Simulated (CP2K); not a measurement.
**C2H4ClF (1-chloro-2-fluoroethane) at HF/3-21G**

Aim: the vertical electron affinity of C2H4ClF (1-chloro-2-fluoroethane) at HF/3-21G, from 2 runs. 

The calculation is run with CP2K 2026.2.

5 further runs of the same task are left out: 4 that didn't finish, 1 set aside as unsound or not needed.

## 1. The molecule

The species is C2H4ClF (8 atoms), meant as a singlet with charge 0. SMILES: `FCCCl`. Geometry: relaxed at PBE0-D4/def2-TZVP. This is one conformer, not always the lowest.

Bond lengths: F1–C2 1.375 Å, C2–C3 1.501 Å, C3–Cl4 1.778 Å, C2–H5 1.093 Å, C2–H6 1.096 Å, C3–H7 1.090 Å, C3–H8 1.091 Å. Some angles: F1–C2–C3 110.9°, C2–C3–Cl4 112.2°, F1–C2–H5 108.3°, F1–C2–H6 108.0°, C3–C2–H5 111.2°, C3–C2–H6 109.0°, C2–C3–H7 110.7°, C2–C3–H8 109.7°, Cl4–C3–H7 107.4°, Cl4–C3–H8 107.5°.

## 2. The energy at HF/3-21G

The input, gas.inp:

```
&GLOBAL
 PROJECT gas
 RUN_TYPE ENERGY
 PRINT_LEVEL MEDIUM
&END

&FORCE_EVAL
 METHOD Quickstep
 &DFT
  BASIS_SET_FILE_NAME ./3_21g.basis
  POTENTIAL_FILE_NAME POTENTIAL
  &QS
   METHOD GAPW
   EPS_DEFAULT 1.0E-10
  &END
  &MGRID
   CUTOFF 280
   REL_CUTOFF 50
   NGRIDS 4
  &END
  # cluster boundary conditions
  &POISSON
   PERIODIC NONE
   POISSON_SOLVER WAVELET
  &END
  # SCF settings
  &SCF
   SCF_GUESS ATOMIC
   EPS_SCF 1.0E-07
   MAX_SCF 150
   ADDED_MOS 3
   &DIAGONALIZATION
    ALGORITHM STANDARD
   &END
   &MIXING
    METHOD DIRECT_P_MIXING
    ALPHA 0.4
   &END
  &END
  &XC
   &XC_FUNCTIONAL NONE
   &END
   &HF
    FRACTION 1
    &SCREENING
     EPS_SCHWARZ 1.0E-10
    &END
    &MEMORY
     MAX_MEMORY 1050
    &END
   &END
  &END
  # extra output
  &PRINT
   &MOMENTS
    PERIODIC F
    REFERENCE COM
    MAX_MOMENT 1
   &END
   &MO ON
    ENERGIES T
    OCCUPATION_NUMBERS T
    NDIGITS 6
    &EACH
     QS_SCF 0
    &END
    ADD_LAST NUMERIC
   &END
   &LOWDIN ON
   &END
   &HIRSHFELD OFF
   &END
   &MO_MOLDEN ON
    NDIGITS 8
   &END
  &END
 &END
 # atoms, cell and kinds
 &SUBSYS
  &CELL
   ABC 12.9 12.9 12.9
   PERIODIC NONE
  &END
  &COORD
   SCALED T
   F    0.39752326   0.53719806   0.59997364
   C    0.49003643   0.55059884   0.54868605
   C    0.52445581   0.45130116   0.49871628
   Cl   0.44230233   0.41427016   0.39443953
   H    0.47993178   0.61193217   0.49108372
   H    0.54842248   0.57464070   0.60556047
   H    0.52417209   0.38806783   0.55472713
   H    0.60247674   0.46064535   0.46753333
  &END
  &KIND F
   BASIS_SET 3-21G
   POTENTIAL ALL
   LEBEDEV_GRID 194
   RADIAL_GRID 100
  &END
  &KIND C
   BASIS_SET 3-21G
   POTENTIAL ALL
   LEBEDEV_GRID 194
   RADIAL_GRID 100
  &END
  &KIND Cl
   BASIS_SET 3-21G
   POTENTIAL ALL
   LEBEDEV_GRID 194
   RADIAL_GRID 100
  &END
  &KIND H
   BASIS_SET 3-21G
   POTENTIAL ALL
   LEBEDEV_GRID 194
   RADIAL_GRID 100
  &END
 &END
&END
```

Started as:

```console
OMP_NUM_THREADS=1 cp2k.psmp gas.inp > gas.out
```

Standard output:

```text
CP2K| version string:                                       CP2K version 2026.2
[...]
 GLOBAL| Method name                                                        CP2K
[...]
 GLOBAL| Run type                                                         ENERGY
[...]
 DFT| Spin restricted Kohn-Sham (RKS) calculation                            RKS
 DFT| Multiplicity                                                             1
[...]
 DFT| Charge                                                                   0
[...]
 QS| Method:                                                                GAPW
[...]
 QS| Density cutoff [a.u.]:                                                140.0
[...]
 QS| Relative density cutoff [a.u.]:                                        25.0
[...]
                             - Atoms:                                          8
[...]
                             - Spherical basis functions:                     48
[...]
 Number of electrons:                                                         42
[...]
     1 P_Mix/Diag. 0.40E+00    2.4     0.47980334      -634.7284637853 -6.35E+02
[...]
    16 DIIS/Diag.  0.77E-07    1.3     0.00000002      -633.8185919268  1.14E-13
  *** SCF run converged in    16 steps ***
[...]
  Overlap energy of the core charge distribution:               0.00000343495741
  Self energy of the core charge distribution:               -367.27320515508740
  Core Hamiltonian energy:                                   -279.95440891915018
  Hartree energy:                                             104.18251894642428
  Exchange-correlation energy:                                  0.00000000000000
  Hartree-Fock Exchange energy:                               -49.36710308670806
[...]
                     Mulliken Population Analysis
 #  Atom  Element  Kind  Atomic population                           Net charge
       1     F        1          9.400436                             -0.400436
       2     C        2          5.944409                              0.055591
       3     C        2          6.682929                             -0.682929
       4     Cl       3         16.976938                              0.023062
       5     H        4          0.775971                              0.224029
       6     H        4          0.786635                              0.213365
       7     H        4          0.705333                              0.294667
       8     H        4          0.727349                              0.272651
 # Total charge                             42.000000                 -0.000000
[...]
  Dipole moment [Debye]
    X=  0.3208133E+01 Y=  0.9219146E+00 Z=  0.8093869E+00  Total=      3.4346980
 ENERGY| Total FORCE_EVAL ( QS ) energy [hartree]           -633.818591926800650
[...]
```

It took 24 s on 1 thread of Arm Neoverse V1, shared host; peak memory 0.85 GiB.

## 3. The doublet anion at the same level

The input, calc.inp:

```
&GLOBAL
 PROJECT_NAME calc
 RUN_TYPE ENERGY
 PRINT_LEVEL MEDIUM
&END GLOBAL
&FORCE_EVAL
 METHOD QUICKSTEP
 &DFT
  BASIS_SET_FILE_NAME ./3_21g.basis
  POTENTIAL_FILE_NAME POTENTIAL
  CHARGE -1
  MULTIPLICITY 2
  SPIN_POLARIZED T
  &QS
   METHOD GAPW
   EPS_DEFAULT 1.0E-10
  &END QS
  &MGRID
   CUTOFF 280
   REL_CUTOFF 50
   NGRIDS 4
  &END MGRID
  &POISSON
   PERIODIC NONE
   POISSON_SOLVER WAVELET
  &END POISSON
  &SCF
   SCF_GUESS ATOMIC
   EPS_SCF 1.0E-06
   MAX_SCF 50
   &OT
    MINIMIZER DIIS
    PRECONDITIONER FULL_ALL
   &END OT
   &OUTER_SCF
    EPS_SCF 1.0E-06
    MAX_SCF 5
   &END OUTER_SCF
  &END SCF
  &XC
   &XC_FUNCTIONAL NONE
   &END XC_FUNCTIONAL
   &HF
    FRACTION 1
    &SCREENING
     EPS_SCHWARZ 1.0E-10
    &END SCREENING
    &MEMORY
     MAX_MEMORY 1050
    &END MEMORY
   &END HF
  &END XC
  &PRINT
   &MOMENTS
    PERIODIC F
    REFERENCE COM
    MAX_MOMENT 1
   &END MOMENTS
   &MO_CUBES
    NLUMO 1
    NHOMO -1
    WRITE_CUBE F
   &END MO_CUBES
   &LOWDIN ON
   &END LOWDIN
   &HIRSHFELD OFF
   &END HIRSHFELD
  &END PRINT
 &END DFT
 &SUBSYS
  &CELL
   ABC 12.9 12.9 12.9
   PERIODIC NONE
  &END CELL
  &COORD
   UNIT bohr
   F     -2.5265260     0.9413671     1.9473628
   C     -0.2712891     1.2680440     0.6971011
   C      0.5677682    -1.1525818    -0.5210353
   Cl    -1.4349257    -2.0553039    -3.0630382
   H     -0.5176149     2.7631953    -0.7070977
   H      1.1520148     1.8541237     2.0835553
   H      0.5608518    -2.6940503     0.8443674
   H      2.4697209    -0.9247942    -1.2811965
  &END COORD
  &TOPOLOGY
   &CENTER_COORDINATES
   &END CENTER_COORDINATES
  &END TOPOLOGY
  &KIND F
   BASIS_SET 3-21G
   POTENTIAL ALL
   LEBEDEV_GRID 194
   RADIAL_GRID 100
  &END KIND
  &KIND C
   BASIS_SET 3-21G
   POTENTIAL ALL
   LEBEDEV_GRID 194
   RADIAL_GRID 100
  &END KIND
  &KIND Cl
   BASIS_SET 3-21G
   POTENTIAL ALL
   LEBEDEV_GRID 194
   RADIAL_GRID 100
  &END KIND
  &KIND H
   BASIS_SET 3-21G
   POTENTIAL ALL
   LEBEDEV_GRID 194
   RADIAL_GRID 100
  &END KIND
 &END SUBSYS
&END FORCE_EVAL
```

Started as:

```console
OMP_NUM_THREADS=1 cp2k.psmp -i calc.inp -o calc.out
```

Standard output (excerpt; [...] marks lines left out):

```text
CP2K| version string:                                       CP2K version 2026.2
[...]
 GLOBAL| Method name                                                        CP2K
[...]
 GLOBAL| Run type                                                         ENERGY
[...]
 DFT| Spin unrestricted (spin-polarized) Kohn-Sham calculation               UKS
 DFT| Multiplicity                                                             2
[...]
 DFT| Charge                                                                  -1
[...]
 QS| Method:                                                                GAPW
[...]
 QS| Density cutoff [a.u.]:                                                140.0
[...]
 QS| Relative density cutoff [a.u.]:                                        25.0
[...]
                             - Atoms:                                          8
[...]
                             - Spherical basis functions:                     48
[...]
 Number of electrons:                                                         22
[...]
     1 OT DIIS     0.15E+00    2.6     0.25053593      -603.9296193851 -6.04E+02
[...]
    13 OT DIIS     0.15E+00    1.8     0.00000034      -633.6606099388 -2.25E-09
  *** SCF run converged in    13 steps ***
[...]
  Overlap energy of the core charge distribution:               0.00000343495832
  Self energy of the core charge distribution:               -367.27320515508740
  Core Hamiltonian energy:                                   -279.28112176408075
  Hartree energy:                                             104.01342276668271
  Exchange-correlation energy:                                  0.00000000000000
  Hartree-Fock Exchange energy:                               -49.71992874764501
[...]
                     Mulliken Population Analysis
 #  Atom  Element  Kind  Atomic population (alpha,beta) Net charge  Spin moment
       1     F        1         4.723157     4.719560    -0.442716     0.003597
       2     C        2         2.924881     3.002982     0.072136    -0.078101
       3     C        2         3.692974     2.949723    -0.642697     0.743251
       4     Cl       3         8.944268     8.547423    -0.491691     0.396845
[...]
  Dipole moment [Debye]
    X=  0.1607120E+01 Y=  0.2556182E+01 Z=  0.2834351E+01  Total=      4.1413094
[...]
 HOMO - LUMO gap [eV] :   16.649676
 ENERGY| Total FORCE_EVAL ( QS ) energy [hartree]           -633.660609938756352
[...]
```

It took 2 min on 1 thread of Arm Neoverse V1, shared host; peak memory 0.91 GiB.

## 4. Outcome

Level: HF/3-21G.

| quantity | value |
| --- | --- |
| singlet C2H4ClF: total energy | -633.81859 Eh |
| singlet C2H4ClF: dipole moment | 3.43 D |
| singlet C2H4ClF: HOMO energy | -12.05 eV |
| singlet C2H4ClF: LUMO energy | 5.36 eV |
| singlet C2H4ClF: HOMO–LUMO gap | 17.41 eV |
| doublet anion: total energy | -633.66061 Eh |
| doublet anion: HOMO energy (highest over α and β) | 3.15 eV |
| doublet anion: LUMO energy (lowest over α and β) | 12.46 eV |
| doublet anion: ⟨S²⟩ | 0.759 |
| vertical electron affinity (to the doublet anion) | -4.299 eV |

**Reading.** The anion lies 4.30 eV (99 kcal/mol) above the neutral: the electron isn't bound at this level, and such a value depends on the basis. Without diffuse functions anions come out too high. Hartree–Fock misses the correlation that binds many anions. The HOMO (doublet anion) lies at positive energy, 3.15 eV: the electron is unbound at this level or held by a compact basis; values depend on the basis.
